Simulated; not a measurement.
The input, for the program:

```yaml
crystal:
  periodic: [false, false, false]
  atoms:
    - {symbol: B, position_ang: [-2.373696, 0.000000, 0.000000]}
    - {symbol: H, position_ang: [-2.970429, 1.033571, 0.000000]}
    - {symbol: H, position_ang: [-2.970429, -1.033571, 0.000000]}
    - {symbol: H, position_ang: [-0.547696, 0.000000, 0.000000]}
    - {symbol: Cl, position_ang: [0.908304, 0.000000, 0.000000]}
basis:
  gaussian: {orbitals: def2-mTZVP}
magnetization: {spin_polarized: false, initial_magnetization: 1}
hamiltonian: {pseudopotentials: {relativity: none}}
correlation: {method: mp2, electrons: outside_noble_gas}
```

```sh
$ dft run in.yaml --threads 1 --pin off --events-out ev --progress --plain --max-ram 2393MiB
```

(1) Roughly how long does this take on 1 thread of Arm Neoverse V2, shared host, and how much host memory?

```
469 factors; integrals over basis functions are off by at most 9.7e-4 eV
mean field evaluation 1: about -13218.7469 eV, gradient 1.4e1 eV
mean field evaluation 2: about -13218.7451 eV, gradient 1.4e1 eV
mean field evaluation 4: about -13219.9977 eV, gradient 1.9e0 eV
mean field evaluation 8: about -13220.0330 eV, gradient 6.3e-4 eV
mean field -13220.03300486 eV, -485.8272520686 hartree, gradient 1.4e-6 eV, S^2 0.750000; 0 other end points of the search recorded, 0 dependent functions left out
mean field evaluation 16: about -13220.0757 eV, gradient 1.8e0 eV
6 core orbitals not correlated: weight in the atoms' cores, before any rotation towards them, 1.000 or more for the frozen orbitals, at most 0.000 for the correlated occupied ones
reference -13220.03300486 eV, -485.8272520686 hartree; 7, 6 occupied and 37, 38 virtual orbitals, 469 factors
second order -5.72036172 eV of doubles, -0.04267851 eV of singles
Total energy: -13225.79604509 eV, -486.0390398906 hartree
```

Answers

(1) 0.36 s wall and 0.17 GiB.
